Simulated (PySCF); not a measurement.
Run record: geometry optimisation, `O=[N+]([O-])C(C)C`.

Computed with PBE0-D3(BJ)/def2-SVP geometry optimisation, gas phase (PySCF 2.14.0). Start geometry: GFN2-xTB. The command runs a driver script over a list of jobs; the input below is this job's line of settings and its coordinates in Å.

Command:
```bash
OMP_NUM_THREADS=1 python probes_run.py task.json out
```

Input:
```
{"job": {"xc": "PBE0", "basis": "def2-SVP", "d3": "d3bj", "grid": 1, "shake": 0.01, "kind": "geom"}, "charge": 0, "multiplicity": 1}
C     -0.907230    -1.069010     0.025040
C     -0.173490     0.220980    -0.345860
C      1.315660    -0.013030    -0.414870
N     -0.396900     1.240190     0.708910
O     -0.965520     2.259620     0.361820
O     -0.096990     0.968620     1.835150
H     -0.598560    -1.398900     0.998920
H     -1.984020    -0.854430     0.041300
H     -0.728050    -1.811710    -0.695250
H     -0.543350     0.651310    -1.268550
H      1.549370    -0.777200    -1.137430
H      1.701930    -0.345000     0.570600
H      1.832960     0.911690    -0.690100
```

Estimate the output.

```
step   0  E = -323.05159973  max force = 0.043809
step   1  E = -323.05642175  max force = 0.010401
step   2  E = -323.05628878  max force = 0.009397
step   3  E = -323.05657839  max force = 0.008151
step   4  E = -323.05670230  max force = 0.005629
step   5  E = -323.05676822  max force = 0.000500
step   6  E = -323.05677082  max force = 0.000208
optimisation converged
```

Energies in Eh; «max force» is the largest Cartesian gradient component in Eh/bohr.

How much energy does the optimisation release, in kcal/mol?

E(step 0) − E(last step) = 0.005171 Eh, which is 3.2 kcal/mol.

Give the first gradient maximum in eV/Å.

With 1 Eh/bohr = 51.422 eV/Å, 2.253 eV/Å.

Summary of the converged run: final energy -323.05677 Eh after 6 steps; dipole 3.68 D.

Estimate the wall time. Hardware: Arm Neoverse V2, one thread, no GPU, shared host. And the peak memory of the process?

About 28 s, with 0.50 GiB resident at the peak, the Python interpreter and its libraries included.
Labels such as C1 count atoms from 1, the log's own numbers from 0.
